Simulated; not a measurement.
A run for the program: R-wB97X-V/def2-TZVPPD on acetaldehyde (SMILES CC=O) with ghost functions, monomers drawn apart or pushed together. Files ending in .json are basis or fitting sets from the Basis Set Exchange.

Input:
```yaml
crystal:
  periodic: [false, false, false]
  atoms:
    - {symbol: C, position_ang: [0.33632771, 0.97399835, 0.62507292]}
    - {symbol: C, position_ang: [0.23130795, -0.51711631, 0.64454143]}
    - {symbol: O, position_ang: [0.06686131, -1.19295885, 1.63322860]}
    - {symbol: H, position_ang: [-0.43970801, 1.37490429, -0.03418083]}
    - {symbol: H, position_ang: [1.29509693, 1.25497780, 0.17841822]}
    - {symbol: H, position_ang: [0.24399524, 1.39928110, 1.62200987]}
    - {symbol: H, position_ang: [0.31497418, -1.01451068, -0.34258958]}
basis:
  gaussian:
    orbitals: def2-TZVPPD.json
    ghost_atoms:
      - {symbol: O, position_ang: [-0.10769920, 0.64051368, 4.16245154]}
      - {symbol: H, position_ang: [-0.08670185, -0.11347025, 3.54955986]}
      - {symbol: H, position_ang: [-0.22256231, 0.26660214, 5.04064624]}
hamiltonian:
  xc: {name: wB97X-V}
scf: {lower_state_search: off}
```

Output:

```
WARN dft: RAYON_NUM_THREADS=1 ignored (pool sized by the plan → 1); use --threads N
Functional definition: wB97X-V
these checks for a lower state are left out or cut short: stability, starts, cluster_reference, orbital_swaps, neighbouring_geometries, increment
integrals: 0.19 GiB planned
1054 factors; their error is unknown
integrals: 0.22 GiB planned
353 factors; integrals over basis functions are off by at most 3.7e-5 eV
mean field: 1.67 GiB planned
mean field evaluation 1: about -4182.4692 eV, gradient 4.6e1 eV
mean field evaluation 2: about -4181.8341 eV, gradient 5.3e1 eV
mean field evaluation 4: about -4186.3040 eV, gradient 1.8e0 eV
mean field evaluation 8: about -4186.3168 eV, gradient 9.6e-2 eV
mean field evaluation 16: about -4186.3045 eV, gradient 2.3e-5 eV
mean field -4186.30448602 eV, -153.8438522820 hartree, gradient 4.7e-6 eV, S^2 0.000000; 0 other end points of the search recorded, 0 dependent functions left out
reference -4186.30448386 eV, -153.8438522026 hartree; 12, 12 occupied and 244, 244 virtual orbitals, 1054 factors
Total energy: -4186.30448386 eV, -153.8438522026 hartree
Checks for a lower state left out: stability, starts, cluster_reference, orbital_swaps, neighbouring_geometries, increment
```

Self-consistency was reached.

Cost: very roughly 3 core-seconds.
